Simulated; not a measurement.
Reaction: C2H4N (SMILES [CH2]N=C, doublet) → C2H4N (SMILES C1C[N]1, doublet)
Each species at its own B3LYP-D3(BJ)/def2-TZVP minimum.

Total energies in hartree. Radicals and triplets start from unrestricted determinants; spin-orbit coupling is neglected. Cores are frozen in correlated methods. No relativity. The UHF reference of C2H4N ([CH2]N=C, doublet) is spin-contaminated (<S^2> up to 0.21 over the pure value in the sets run).

```csv
species,HF/cc-pVTZ,CCSD(T)/cc-pVTZ,HF/cc-pVQZ,CCSD(T)/cc-pVQZ,CCSD(T)/cc-pVDZ,CCSDT(Q)/cc-pVDZ
"1: C2H4N (SMILES [CH2]N=C, doublet)",-132.50575,-133.05436,-132.51495,-133.09332,-132.92096,-132.92348
"2: C2H4N (SMILES C1C[N]1, doublet)",-132.47643,-133.03064,-132.48541,-133.06922,-132.89672,-132.89849
```

Problem. Work out the isomerisation energy (electronic) in kcal/mol: take Hartree-Fock from cc-pVQZ, extrapolate the CCSD(T) correlation energy as X^-3 (X = 3, 4), and add CCSDT(Q) - CCSD(T) in cc-pVDZ. 1 hartree = 627.51 kcal/mol.

Solution. 
Species 1: correlation (64·(-0.57837) - 27·(-0.54861))/37 = -0.60009; step -0.00252; E1 = -132.51495 + (-0.60009) + (-0.00252) = -133.11756
Species 2: correlation (64·(-0.58381) - 27·(-0.55421))/37 = -0.60541; step -0.00177; E2 = -132.48541 + (-0.60541) + (-0.00177) = -133.09259
-1·E1 +1·E2 = 0.02497 hartree = 15.7 kcal/mol.
